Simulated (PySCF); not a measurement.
PySCF input (CCSD(T)/cc-pVDZ):

```python
from pyscf import gto, scf, mp, cc as ccmod

mol = gto.M(
    atom='''
    O     0.00000000    0.00000000    0.00000000
    ''',
    basis='cc-pvdz',
    charge=0,
    spin=2,
    symmetry='D2h',
    verbose=4,
)

mf = scf.UHF(mol)
mf.conv_tol = 1e-10
mf.max_cycle = 100
mf.kernel()
mp2 = mp.MP2(mf, frozen=1).run()
cc = ccmod.CCSD(mf, frozen=1)
cc.max_cycle = 100
cc.kernel()
et = cc.ccsd_t()
print(f'E(CCSD(T)) = {cc.e_tot + et:.9f}')
```

End of the output:

```
Extra cycle  E= -74.7921660582841  delta_E=    0  |g|= 9.34e-09  |ddm|= 3.25e-08
converged SCF energy = -74.7921660582841  <S^2> = 2.0043668  2S+1 = 3.0029098

******** <class 'pyscf.mp.ump2.UMP2'> ********
nocc = (np.int64(4), np.int64(2)), nmo = (13, 13)
frozen orbitals 1
E(UMP2) = -74.8941315588398  E_corr = -0.101965500555715
E(SCS-UMP2) = -74.8919507738663  E_corr = -0.099784715582137
E_corr(same-spin) = -0.0260467904823709
E_corr(oppo-spin) = -0.0759187100733445

******** <class 'pyscf.cc.uccsd.UCCSD'> ********
CC2 = 0
CCSD nocc = (np.int64(4), np.int64(2)), nmo = (13, 13)
frozen orbitals 1
max_cycle = 100
direct = 0
conv_tol = 1e-07
conv_tol_normt = 1e-06
diis_space = 6
diis_start_cycle = 0
diis_start_energy_diff = 1e+09
Init t2, MP2 energy = -0.101965500547723
Init E_corr(UCCSD) = -0.101965500547723
cycle = 1  E_corr(UCCSD) = -0.114144465450943  dE = -0.0121789649  norm(t1,t2) = 0.0230424
cycle = 2  E_corr(UCCSD) = -0.116237080411194  dE = -0.00209261496  norm(t1,t2) = 0.00685555
cycle = 3  E_corr(UCCSD) = -0.11705601044223  dE = -0.000818930031  norm(t1,t2) = 0.00287815
cycle = 4  E_corr(UCCSD) = -0.117026728317464  dE = 2.92821248e-05  norm(t1,t2) = 0.000777742
cycle = 5  E_corr(UCCSD) = -0.117034603467538  dE = -7.87515007e-06  norm(t1,t2) = 0.000134928
cycle = 6  E_corr(UCCSD) = -0.117034486898686  dE = 1.16568852e-07  norm(t1,t2) = 2.01625e-05
cycle = 7  E_corr(UCCSD) = -0.117034579969062  dE = -9.30703766e-08  norm(t1,t2) = 2.57322e-06
cycle = 8  E_corr(UCCSD) = -0.117034564230011  dE = 1.57390515e-08  norm(t1,t2) = 3.4932e-07
UCCSD converged
E(UCCSD) = -74.90920062251413  E_corr = -0.117034564230011
UCCSD(T) correction = -0.00074966418340944
E(CCSD(T)) = -74.909950287
```
